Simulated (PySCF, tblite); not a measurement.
# C₂H₂S: changes of charge

Aim: compute the changes of charge of C₂H₂S (`C=C=S`).

Programs: tblite 0.8.0 and PySCF 2.14.0, with routines of our own; each step states its level. All values are computed. Atoms count from 0.

### 1 The starting structure

5 atoms, charge 0, multiplicity 1; geometry from: start built from the parent or by distance geometry.

### 2 Optimising the geometry with GFN2-xTB

Job settings and geometry (Å):

```
{"job": {"kind": "relax", "xc": "GFN2-xTB", "basis": "xTB"}, "charge": 0, "multiplicity": 1}
C     -0.630100     0.024600     0.027000
C      0.662800    -0.015000    -0.057600
S      2.294700    -0.070200    -0.106800
H     -1.155600     0.993800     0.107400
H     -1.154600    -0.927600    -0.004400
```

Launch:

```
> OMP_NUM_THREADS=1 python redox_run.py task.json out
```

One launch serves the whole session: the jobs run in the order shown.

The program printed:

```text
step      E/eV     max force
  0    -230.52836    3.226
  1    -230.62884    2.805
  2    -230.68632    0.577
  3    -230.69508    0.292
  4    -230.69855    0.165
  5    -230.69940    0.151
  6    -230.70143    0.051
  7    -230.70150    0.047
  8    -230.70161    0.034
  9    -230.70171    0.042
 10    -230.70181    0.040
 11    -230.70186    0.030
 12    -230.70190    0.028
 13    -230.70196    0.033
 14    -230.70201    0.025
 15    -230.70203    0.014
 16    -230.70204    0.013
 17    -230.70204    0.011
 18    -230.70205    0.014
 19    -230.70206    0.010
 20    -230.70207    0.004
```

Relaxation path:

```
step  energy from step 0 (eV)  largest force (eV/Å)
   0                   0.0000                3.2262
   1                  -0.1005                2.8052
   2                  -0.1580                0.5766
   3                  -0.1667                0.2925
   4                  -0.1702                0.1650
   5                  -0.1710                0.1513
   6                  -0.1731                0.0506
   7                  -0.1731                0.0467
   8                  -0.1732                0.0341
   9                  -0.1733                0.0425
  10                  -0.1735                0.0404
  11                  -0.1735                0.0301
  12                  -0.1735                0.0276
  13                  -0.1736                0.0333
  14                  -0.1737                0.0249
  15                  -0.1737                0.0137
  16                  -0.1737                0.0131
  17                  -0.1737                0.0110
  18                  -0.1737                0.0136
  19                  -0.1737                0.0103
  20                  -0.1737                0.0036
```

Distances of close pairs at the start and the end, largest changes first:

```
 bond  before (Å)  after (Å)  change (Å)
C1–S2       1.634      1.556      -0.077
C0–H3       1.105      1.076      -0.029
C0–H4       1.088      1.076      -0.011
C0–C1       1.296      1.293      -0.003
```

The end geometry stands in the next job.

### 3 Harmonic vibrations with GFN2-xTB

Job settings and geometry (Å):

```
{"job": {"kind": "ir", "xc": "GFN2-xTB", "basis": "xTB"}, "charge": 0, "multiplicity": 1}
C     -0.598573     0.015845     0.022033
C      0.692613    -0.015607    -0.039858
S      2.246776    -0.053592    -0.113756
H     -1.137112     0.944344     0.100426
H     -1.186460    -0.885286    -0.003216
```

The program printed:

```text
mode    cm-1     km/mol
  1     289.0      0.31
  2     327.9      2.75
  3     712.6     70.00
  4     857.2     16.01
  5     899.1      4.97
  6    1310.3     12.68
  7    1907.9    442.69
  8    3088.8      6.83
  9    3100.8      0.43
ZPE 74.728  H(298)-E 87.420  G(298)-E 11.110 kJ/mol  S 255.94 J/(mol K)
```

Which atoms move in the most intense modes:

```
cm⁻¹  km/mol                               atoms
 328     2.8                    C1 76 %, C0 15 %
 713    70.0           H3 40 %, H4 40 %, C0 19 %
 857    16.0  H3 31 %, H4 31 %, C0 22 %, C1 16 %
 899     5.0                    S2 41 %, C0 38 %
1310    12.7                    H4 43 %, H3 43 %
1908   442.7                    C1 69 %, C0 27 %
3089     6.8                    H4 48 %, H3 47 %
3101     0.4                    H3 45 %, H4 45 %
```

### 4 Relaxing the molecule at PBE0-D3(BJ)/def2-SVP

Job settings and geometry (Å):

```
{"job": {"xc": "PBE0", "basis": "def2-SVP", "d3": "d3bj", "grid": 1, "kind": "geom"}, "charge": 0, "multiplicity": 1}
C     -0.598573     0.015845     0.022033
C      0.692613    -0.015607    -0.039858
S      2.246776    -0.053592    -0.113756
H     -1.137112     0.944344     0.100426
H     -1.186460    -0.885286    -0.003216
```

The program printed:

```text
step   0  E = -475.13720926  max force = 0.019992
step   1  E = -475.13813373  max force = 0.001249
step   2  E = -475.13813509  max force = 0.000087
optimisation converged
```

Wall time 1.8 s (1 thread of Arm Neoverse V2, shared host).

Along the way:

```
step  energy from step 0 (eV)  largest force component (eV/Å)
   0                   0.0000                          1.0280
   1                  -0.0252                          0.0642
   2                  -0.0252                          0.0045
```

Distances of close pairs at the start and the end, largest changes first:

```
 bond  before (Å)  after (Å)  change (Å)
C0–C1       1.293      1.311      +0.018
C0–H4       1.076      1.094      +0.017
C0–H3       1.076      1.094      +0.017
C1–S2       1.556      1.559      +0.003
```

The next job starts from the end point, and lists it.

```
                         at the end point                value
  point group (found at 0.08 Å tolerance)                  C2v
rotational constants (GHz, main isotopes)  282.3, 5.647, 5.536
                        dipole moment (D)                 1.08
```

### 5 Harmonic vibrations (C2H2S): PBE0-D3(BJ)/def2-SVP

Job settings and geometry (Å):

```
{"job": {"xc": "PBE0", "basis": "def2-SVP", "d3": "d3bj", "grid": 2, "kind": "hessian"}, "charge": 0, "multiplicity": 1}
C     -0.610180     0.016301     0.024037
C      0.699347    -0.015553    -0.040281
S      2.256176    -0.053562    -0.116570
H     -1.138922     0.970387     0.103151
H     -1.189625    -0.910914    -0.001218
```

The program printed:

```text
coarse grid: 5040 points
cycle   1  E = -475.0750780389  dE =  3.052e-01  |g| = 2.414e-01  |ddm| = 2.506e+00
cycle   2  E = -475.0626421354  dE =  1.244e-02  |g| = 3.362e-01  |ddm| = 5.006e-01
cycle   3  E = -475.0899060144  dE = -2.726e-02  |g| = 5.577e-02  |ddm| = 3.007e-01
cycle   4  E = -475.0907965003  dE = -8.905e-04  |g| = 1.397e-02  |ddm| = 7.008e-02
cycle   5  E = -475.0908003761  dE = -3.876e-06  |g| = 1.255e-02  |ddm| = 2.628e-02
cycle   6  E = -475.0908549443  dE = -5.457e-05  |g| = 6.883e-04  |ddm| = 1.503e-02
cycle   7  E = -475.0908550976  dE = -1.533e-07  |g| = 1.309e-04  |ddm| = 9.498e-04
final grid: 44912 points
cycle   8  E = -475.1381277598  dE =  3.756e-06  |g| = 7.807e-03  |ddm| = 1.888e-02
cycle   9  E = -475.1380638440  dE =  6.392e-05  |g| = 1.613e-02  |ddm| = 2.409e-02
cycle  10  E = -475.1381455582  dE = -8.171e-05  |g| = 6.424e-04  |ddm| = 1.756e-02
cycle  11  E = -475.1381456866  dE = -1.284e-07  |g| = 1.943e-04  |ddm| = 8.691e-04
cycle  12  E = -475.1381456972  dE = -1.056e-08  |g| = 4.771e-05  |ddm| = 2.406e-04
cycle  13  E = -475.1381456979  dE = -6.883e-10  |g| = 4.812e-06  |ddm| = 6.087e-05
cycle  14  E = -475.1381456979  dE = -7.731e-12  |g| = 1.636e-06  |ddm| = 8.317e-06
converged SCF energy = -475.1381456979

mode    cm-1
  1     358.3
  2     436.6
  3     707.0
  4     883.0
  5     902.3
  6    1338.4
  7    1874.1
  8    3170.8
  9    3270.6
ZPE 77.405  H(298)-E 89.576  G(298)-E 14.166 kJ/mol  S 252.93 J/(mol K)
```

It took 9.9 s on 1 thread of Arm Neoverse V2, shared host; peak memory 0.73 GiB.

Zero-point energy 77.41 kJ/mol (xTB gave 74.73).

### 6 Single point (C2H2S): wB97X-D3(BJ)/ma-def2-TZVP

Geometry: PBE0-D3(BJ)/def2-SVP.

Job settings and geometry (Å):

```
{"job": {"kind": "sp", "xc": "wB97X", "basis": "ma-def2-TZVP", "d3": "d3bj", "grid": 2}, "charge": 0, "multiplicity": 1}
C     -0.610180     0.016301     0.024037
C      0.699347    -0.015553    -0.040281
S      2.256176    -0.053562    -0.116570
H     -1.138922     0.970387     0.103151
H     -1.189625    -0.910914    -0.001218
```

The program printed:

```text
coarse grid: 5040 points
cycle   1  E = -475.6038556918  dE =  3.670e-01  |g| = 3.191e-01  |ddm| = 1.876e+00
cycle   2  E = -475.6032544978  dE =  6.012e-04  |g| = 3.787e-01  |ddm| = 4.839e-01
cycle   3  E = -475.6366866203  dE = -3.343e-02  |g| = 3.115e-02  |ddm| = 2.417e-01
cycle   4  E = -475.6371187347  dE = -4.321e-04  |g| = 1.379e-02  |ddm| = 6.316e-02
cycle   5  E = -475.6372344922  dE = -1.158e-04  |g| = 7.676e-03  |ddm| = 2.626e-02
cycle   6  E = -475.6372664289  dE = -3.194e-05  |g| = 2.765e-03  |ddm| = 1.135e-02
cycle   7  E = -475.6372767180  dE = -1.029e-05  |g| = 9.192e-04  |ddm| = 8.307e-03
cycle   8  E = -475.6372774981  dE = -7.800e-07  |g| = 2.124e-04  |ddm| = 2.314e-03
final grid: 44912 points
cycle   9  E = -475.6348369780  dE = -1.393e-05  |g| = 2.508e-03  |ddm| = 4.441e-02
cycle  10  E = -475.6348367476  dE =  2.304e-07  |g| = 2.700e-03  |ddm| = 3.971e-03
cycle  11  E = -475.6348384865  dE = -1.739e-06  |g| = 1.776e-04  |ddm| = 2.254e-03
cycle  12  E = -475.6348384948  dE = -8.269e-09  |g| = 1.166e-04  |ddm| = 2.852e-04
cycle  13  E = -475.6348384982  dE = -3.395e-09  |g| = 2.747e-05  |ddm| = 9.688e-05
converged SCF energy = -475.6348384982
```

It took 1.6 s on 1 thread of Arm Neoverse V2, shared host.

### 7 Single point (C2H2S+ (doublet)): wB97X-D3(BJ)/ma-def2-TZVP

Geometry: PBE0-D3(BJ)/def2-SVP, that of another charge or spin state.

Job settings and geometry (Å):

```
{"job": {"kind": "sp", "xc": "wB97X", "basis": "ma-def2-TZVP", "d3": "d3bj", "grid": 2}, "charge": 1, "multiplicity": 2}
C     -0.610180     0.016301     0.024037
C      0.699347    -0.015553    -0.040281
S      2.256176    -0.053562    -0.116570
H     -1.138922     0.970387     0.103151
H     -1.189625    -0.910914    -0.001218
```

The program printed:

```text
final grid: 44912 points
cycle   1  E = -475.2998637186  dE = -2.775e-02  |g| = 9.750e-02  |ddm| = 3.946e-01
cycle   2  E = -475.3032184812  dE = -3.355e-03  |g| = 5.177e-02  |ddm| = 1.815e-01
cycle   3  E = -475.3044414363  dE = -1.223e-03  |g| = 2.290e-02  |ddm| = 4.602e-02
cycle   4  E = -475.3047947057  dE = -3.533e-04  |g| = 8.335e-03  |ddm| = 2.038e-02
cycle   5  E = -475.3049984862  dE = -2.038e-04  |g| = 3.380e-03  |ddm| = 1.927e-02
cycle   6  E = -475.3050416272  dE = -4.314e-05  |g| = 2.135e-03  |ddm| = 8.988e-03
cycle   7  E = -475.3050512810  dE = -9.654e-06  |g| = 1.077e-03  |ddm| = 3.538e-03
cycle   8  E = -475.3050575288  dE = -6.248e-06  |g| = 5.983e-04  |ddm| = 3.741e-03
cycle   9  E = -475.3050604008  dE = -2.872e-06  |g| = 2.407e-04  |ddm| = 3.367e-03
cycle  10  E = -475.3050607942  dE = -3.934e-07  |g| = 9.211e-05  |ddm| = 1.329e-03
cycle  11  E = -475.3050608331  dE = -3.893e-08  |g| = 1.863e-05  |ddm| = 4.808e-04
cycle  12  E = -475.3050608344  dE = -1.294e-09  |g| = 5.554e-06  |ddm| = 7.344e-05
converged SCF energy = -475.3050608344
```

It took 3.4 s on 1 thread of Arm Neoverse V2, shared host.

### 8 Relaxing the molecule with GFN2-xTB

This step treats C2H2S+ (doublet), labelled `[CH2]C#[S+]` (the label fixes atoms and charge, not where charge and spin sit).

Job settings and geometry (Å):

```
{"job": {"kind": "relax", "xc": "GFN2-xTB", "basis": "xTB"}, "charge": 1, "multiplicity": 2}
C     -0.593900     0.010200     0.018800
C      0.688600    -0.006900    -0.063300
S      2.273600    -0.061200    -0.113400
H     -1.141400     0.985000     0.082500
H     -1.192800    -0.914800     0.010100
```

The program printed:

```text
step      E/eV     max force
  0    -216.99359    2.789
  1    -217.02079    2.542
  2    -217.06154    0.325
  3    -217.06566    0.238
  4    -217.06787    0.118
  5    -217.06840    0.088
  6    -217.06937    0.081
  7    -217.06968    0.046
  8    -217.06975    0.019
  9    -217.06977    0.016
 10    -217.06980    0.017
 11    -217.06982    0.014
 12    -217.06983    0.011
 13    -217.06983    0.009
```

Step by step:

```
step  energy from step 0 (eV)  largest force (eV/Å)
   0                   0.0000                2.7889
   1                  -0.0272                2.5424
   2                  -0.0679                0.3246
   3                  -0.0721                0.2380
   4                  -0.0743                0.1180
   5                  -0.0748                0.0881
   6                  -0.0758                0.0806
   7                  -0.0761                0.0464
   8                  -0.0762                0.0191
   9                  -0.0762                0.0157
  10                  -0.0762                0.0169
  11                  -0.0762                0.0144
  12                  -0.0762                0.0114
  13                  -0.0762                0.0094
```

Close pairs (by a distance rule), those that changed most:

```
 bond  before (Å)  after (Å)  change (Å)
C1–S2       1.587      1.544      -0.043
C0–H3       1.120      1.086      -0.033
C0–C1       1.285      1.307      +0.022
C0–H4       1.102      1.087      -0.015
```

The final coordinates are the input of the step that follows.

### 9 Vibrational analysis with GFN2-xTB

Job settings and geometry (Å):

```
{"job": {"kind": "ir", "xc": "GFN2-xTB", "basis": "xTB"}, "charge": 1, "multiplicity": 2}
C     -0.590946     0.018376     0.016043
C      0.714394    -0.015074    -0.048376
S      2.255712    -0.057553    -0.121154
H     -1.147259     0.949447     0.079053
H     -1.197861    -0.882832     0.009183
```

The program printed:

```text
mode    cm-1     km/mol
  1     306.7     11.28
  2     322.7      6.39
  3     824.7     17.75
  4     828.4     72.85
  5     902.8      3.16
  6    1236.9    112.30
  7    1699.8     69.24
  8    2993.8    145.53
  9    2995.0    170.61
ZPE 72.438  H(298)-E 85.023  G(298)-E 7.174 kJ/mol  S 261.11 J/(mol K)
```

The strongest bands and the atoms that carry them (share of the mass-weighted mode):

```
cm⁻¹  km/mol                               atoms
 307    11.3           C1 59 %, H4 15 %, H3 15 %
 323     6.4                    C1 74 %, C0 10 %
 825    17.8  H3 31 %, H4 31 %, C0 22 %, C1 16 %
 828    72.8           H3 37 %, H4 37 %, C0 24 %
1237   112.3           H3 42 %, H4 42 %, C0 13 %
1700    69.2                    C1 70 %, C0 25 %
2994   145.5                             H4 91 %
2995   170.6                             H3 92 %
```

(Continued in part 2 of 2.)
